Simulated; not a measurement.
Input file:

```yaml
crystal:
  periodic: [false, false, false]
  atoms:
    - {symbol: N, position_ang: [0.000000, 0.000000, 0.000000]}
    - {symbol: S, position_ang: [0.000000, 0.000000, 2.003000]}
basis:
  gaussian: {orbitals: aug-cc-pVDZ}
magnetization: {spin_polarized: true, initial_magnetization: 1}
hamiltonian: {pseudopotentials: {relativity: scalar}}
correlation: {method: mp2, electrons: outside_noble_gas}
output: {forces: true}
```

```sh
$ dft run in.yaml --threads 1 --pin off --events-out ev --progress --plain --max-ram 2393MiB
```

Output:

```
511 factors; integrals over basis functions are off by at most 7.7e-4 eV
mean field evaluation 1: about -12319.3210 eV, gradient 7.5e0 eV
mean field evaluation 2: about -12319.3273 eV, gradient 7.5e0 eV
mean field evaluation 4: about -12320.0801 eV, gradient 4.2e0 eV
mean field evaluation 8: about -12320.4780 eV, gradient 1.6e0 eV
mean field evaluation 16: about -12320.6708 eV, gradient 2.5e-1 eV
mean field evaluation 32: about -12320.6841 eV, gradient 1.8e-4 eV
mean field evaluation 64: about -12323.5164 eV, gradient 2.3e-6 eV
mean field evaluation 96: about -12322.2669 eV, gradient 3.3e-1 eV
mean field evaluation 128: about -12319.7081 eV, gradient 1.3e1 eV
mean field evaluation 160: about -12319.8526 eV, gradient 6.2e0 eV
mean field evaluation 192: about -12320.6841 eV, gradient 4.0e-5 eV
mean field -12323.51639031 eV, -452.8808741645 hartree, gradient 2.3e-6 eV, S^2 2.035448; 10 other end points of the search recorded, 0 dependent functions left out
6 core orbitals not correlated: weight in the atoms' cores, before any rotation towards them, 1.000 or more for the frozen orbitals, at most 0.000 for the correlated occupied ones
reference -12323.51639031 eV, -452.8808741645 hartree; 6, 5 occupied and 38, 39 virtual orbitals, 511 factors
second order -5.52639997 eV of doubles, -0.00000000 eV of singles
the calculation of the forces begins
Total energy: -12329.04279028 eV, -453.0839656174 hartree
Relativity: scalar
Atom 0 at     0.000000     0.000000     0.000000 Å, force    -0.000000    -0.000000     4.761652 eV/Å
Atom 1 at     0.000000     0.000000     2.003000 Å, force     0.000000     0.000000    -4.761652 eV/Å
Dipole moment:     0.000000     0.000000     0.134700 e Å
```

Forces (eV/Å):
```
N    0.000  0.000  4.762
S    0.000  0.000 -4.762
```

Ran on 1 thread of AMD EPYC 9R45, shared host: 1 s wall, 0.16 GiB peak host memory.
